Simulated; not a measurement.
Match the barriers

Saddle point of C$_{2}$H$_{4}$Cl$_{2}$, singlet (C₂H₄Cl₂ (CC(Cl)Cl) → C₂H₃Cl (C=CCl) + HCl; bonds formed: Cl1–H8; bonds broken: Cl1–C2, C5–H8), PBE0-D4/def2-TZVP structure:

| atom | x (Å) | y (Å) | z (Å) |
| --- | --- | --- | --- |
| Cl1 | -1.6542 | -0.9363 | 1.3039 |
| C2 | -0.3180 | 0.4378 | -0.5470 |
| Cl3 | -0.7760 | -0.2106 | -2.0120 |
| H4 | -0.9547 | 1.2337 | -0.1839 |
| C5 | 0.8265 | 0.0120 | 0.1409 |
| H6 | 1.2581 | 0.7469 | 0.8163 |
| H7 | 1.5184 | -0.6306 | -0.3917 |
| H8 | 0.0999 | -0.6528 | 0.8735 |

Computed with an electronic-structure code (basis: def2-TZVPP, with def2-QZVPP for the basis limit); correlated methods freeze the cores. Extrapolation: Hartree–Fock as exp(−7.88 √X), correlation as X^−2.97. Four methods, as single points on the PBE0-D4 structures, gave these electronic barriers from the start structure: 46.72, 51.78, 60.37, 65.64 kcal/mol.

Problem. The methods were, in alphabetical order, BHLYP-D4, BLYP-D4, HF, r2SCAN-D4. Which gave which? (Judge from chemistry; the calculation decides.)

Solution. By the calculation: BLYP-D4 46.72; r2SCAN-D4 51.78; BHLYP-D4 60.37; HF 65.64 kcal/mol. For comparison, CCSD(T) at an estimated basis limit (MP2 extrapolated from triple and quadruple zeta, plus CCSD(T) − MP2 in triple zeta) gives 60.64 kcal/mol.

T1 diagnostic: at most 0.028. The T1 diagnostic is large here, which may signal multireference character or strong orbital relaxation, so CCSD(T) is less sure.

For scale, one of the runs: CCSD(T)/def2-TZVPP, 202 basis functions, launched by `dft run in.yaml --threads 4 --pin off --events-out ev --progress --plain --max-ram 9574MiB`. Hardware: 4 CPU threads of an Arm Neoverse V1, shared host. Wall time 48 s; peak host memory 2.5 GiB.
